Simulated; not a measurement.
## How the cohesive energy of rock-salt MgSe moves with the method

No measured value is used here.

```tsv
level (code)	value (eV/atom)	cell (Å³/atom)
LDA	…	19.59
PBE	3.30	20.89
PBEsol	3.62	20.23
r²SCAN	3.58	20.48
HSE06	3.36	20.40
PBE0	3.36	20.42
Hartree–Fock	…	21.63
```

Q: Fill in the missing entries.

A: 
- LDA, value (eV/atom): 3.94
- Hartree–Fock, value (eV/atom): 2.39

Free atoms are spin-polarised, in the lowest state found; at levels without +SOC their spin–orbit coupling is left out.  Each level is taken at its own relaxed cell. Cutoffs and k meshes differ between the levels. The program's density-functional and Hartree–Fock values are scalar-relativistic unless marked +SOC, with PAW data made under PBE.
